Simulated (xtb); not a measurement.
C2H3O2, charge -1, singlet, at the geometry of the source list, atoms displaced at random by about 0.06 Å a coordinate; GFN2-xTB (xtb).

This input is right and runs as meant.

Here is a job for xtb.
```
$ xtb mol.xyz --gfn 2 --chrg -1 --uhf 0 --ohess --json

# file mol.xyz
7

C     -1.09109614     0.08104440     0.01741508
O     -0.77562571    -1.19301884    -0.02172024
O     -0.09404908     0.79939444    -0.04012848
H     -1.97574027     0.43141439    -0.01981533
C      1.19992230     0.34883886     0.00675324
H      1.44436502    -0.12318297     1.01116897
H      1.39542584    -0.17630621    -0.79209953
```

It converges to -14.06996 Eh.

Edit:
```diff
-$ xtb mol.xyz --gfn 2 --chrg -1 --uhf 0 --ohess --json
+$ xtb mol.xyz --gfn 2 --chrg -1 --uhf 0 --hess --json
```

### Question
Predict the outcome of the edited job.

### Answer
--hess was run on a geometry that wasn't optimised. The run ends without an error, but with the wrong result: -13.98127 Eh against -14.06996 Eh for the correct input (55.65 kcal/mol). Signs: gap 0.20 eV in place of 2.37 eV; gradient norm 0.340 Eh/bohr in place of 0.001 Eh/bohr.

Edit:
```diff
-$ xtb mol.xyz --gfn 2 --chrg -1 --uhf 0 --ohess --json
+$ xtb mol.xyz --gfn 3 --chrg -1 --uhf 0 --ohess --json
```

### Question
What happens when this is run?

### Answer
--gfn 3 names no method. The program accepts it and gives the same energy as the correct input, -14.06996 Eh, so here the slip does no harm.

Edit:
```diff
-$ xtb mol.xyz --gfn 2 --chrg -1 --uhf 0 --ohess --json
+$ xtb mol.xyz --gfn 2 --chrg -1 --uhf 0 --ohess --solvent --json
```

### Question
Predict the outcome of the edited job.

### Answer
An option is misspelt. The program ignores the option; the run is otherwise unchanged.
